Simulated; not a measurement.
What a trial cell of PS relaxes into

The calculation used an electronic-structure code, DFT PBE, scalar-relativistic, plane waves, PAW. Cutoff 420 eV, Γ-centred k mesh, Gaussian smearing, no spin polarisation in the final step.

PS was placed on the sites of a reported GaS cell (P6_3/mmc, No. 194), with P in place of Ga, at a guessed volume.

```xyz
8
Lattice="3.7593 0.0000 0.0000 -1.8797 3.2557 0.0000 0.0000 0.0000 16.2537" Properties=species:S:1:pos:R:3 pbc="T T T"
P     0.0000    2.1704    2.7631
P     1.8797    1.0852   10.8900
P     0.0000    2.1704    5.3637
P     1.8797    1.0852   13.4906
S     0.0000    2.1704    9.7522
S     1.8797    1.0852    1.6254
S     0.0000    2.1704   14.6283
S     1.8797    1.0852    6.5015
```

Cell and atoms relax at zero pressure; the relaxation can't lower the symmetry of the start. After a coarse first stage the cell is made exact in the group found at 0.06 Å.

Formation energies are uncorrected and refer to the elements' standard structures at the same level.

Q: Which crystal results?

A: It keeps P6_3/mmc (No. 194), but not the shape of the type it started on. Conventional cell: a = 3.134 Å, c = 18.973 Å. P has 3 S at 2.31 Å; S has 3 P at 2.31 Å.

```xyz
8
Lattice="3.1343 0.0000 0.0000 -1.5672 2.7144 0.0000 0.0000 0.0000 18.9734" Properties=species:S:1:pos:R:3 pbc="T T T"
P     0.0000    1.8096    3.2414
P     1.5672    0.9048   12.7281
P     0.0000    1.8096    6.2453
P     1.5672    0.9048   15.7320
S     0.0000    1.8096   11.2946
S     1.5672    0.9048    1.8079
S     0.0000    1.8096   17.1655
S     1.5672    0.9048    7.6788
```

Q: What are its volume, energy, density and gap?

A: The volume per atom is 20.2 Å³, the density is 2.6 g/cm³ and the energy over the elements is 0.42 eV/atom. The gap on the 12×12×2 mesh is 0 eV (a metal).

The final run used a 12×12×2 mesh on its 8-atom cell and 0.10 eV smearing. For metals, differences of a few meV/atom aren't resolved. Weakly bound directions are ill-defined at this level, which has no dispersion term. Symmetry constrained the relaxation, so the result can be a saddle point. The steps took of the order of 70 core-seconds in all.

Cost: 3 runs of about 1.2 core-minutes in all, on Arm Neoverse V2 (shared hosts).